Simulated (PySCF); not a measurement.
**Scan of AlO⁺, triplet**

Starting geometry (PBE0/def2-TZVP stationary point for this spin):

```
atom   x (Å)   y (Å)   z (Å)
  Al  0.0000  0.0000  0.0000
   O  0.0000  0.0000  1.7329
```

From there O2 moves along the line of the two atoms named below, all else staying in place; atoms are numbered as listed. Energies are in kJ/mol, counted from the starting geometry at the same level. Kohn–Sham curves keep the symmetry of the cluster determinant, unrestricted for open shells and where UHF breaks spin symmetry.

Basis 6-31G; PySCF 2.14.0. Correlated methods freeze the noble-gas cores. R marks a restricted (for open shells ROHF) determinant, U an unrestricted one.

The RHF row is the lowest restricted solution found. The determinant for coupled cluster was chosen by trial CCSD, here up to 0.13 eV above the lowest Hartree–Fock solution of its kind, and MP2 stands on that determinant too. A value is left out where its run failed or describes another state than the reference as far as symmetry and spin tell, or, spin-broken singlets apart, can't be checked. The reference follows the lowest state, whose symmetry changes from Σ⁺ or Δ to Π between 1.389 and 1.522, from Π to Σ⁻ or Δ between 2.166 and 2.424.

Full CI is exact within this basis and frozen core; it isn't the basis-set limit. The frozen core follows each run's orbitals, which can shift R against U totals by a few meV.

| distance Al1-O2 (Å) | full CI | curve A | curve B | curve C | curve D |
| --- | --- | --- | --- | --- | --- |
| 1.389 | 391.7 | 396.4 | 356.6 | 347.0 | 380.6 |
| 1.522 | 150.3 | 140.2 | 130.4 | 122.7 | 142.0 |
| 1.733 | 0.0 | 0.0 | 0.0 | 0.0 | 0.0 |
| 1.920 | -24.3 | -16.7 | -23.8 | 6.4 | -13.6 |
| 2.166 | -18.3 | -0.4 | -46.6 | – | 28.6 |
| 2.424 | -28.5 | 2.4 | -80.1 | -85.1 | -2.2 |
| 2.745 | -42.7 | -5.9 | -96.3 | -101.9 | -17.1 |
| 3.283 | -44.1 | 0.3 | -99.9 | -106.1 | -19.1 |
| 3.853 | -39.8 | 8.2 | -97.0 | -103.5 | -15.4 |
| 4.691 | -33.6 | 16.2 | -92.4 | -99.2 | -9.8 |
| 5.869 | -29.7 | 20.8 | -89.3 | -96.3 | -6.2 |

(1) The curves come from RHF, RMP2, UHF, wB97M-V. Compare each with full CI and say which is which.

In so small a basis the reference is far from its limit while semilocal and hybrid functionals are nearer theirs, so the functionals' errors here hold much of the reference's basis and frozen-core error, which can add to them or hide them.

## Answers

(1) A: wB97M-V, B: UHF, C: RHF, D: RMP2. Spread of the error against full CI, over the points where both stand: A 60.6, B 60.0, C 97.3, D 58.1 kJ/mol.

Time and hardware: 142 timed runs behind this (inputs of 2 atoms) took 0.11 to 36 s of wall time each (median 1.7 s), on one thread of Intel Xeon at 2.3 GHz. The hosts were shared, so the times are rough.
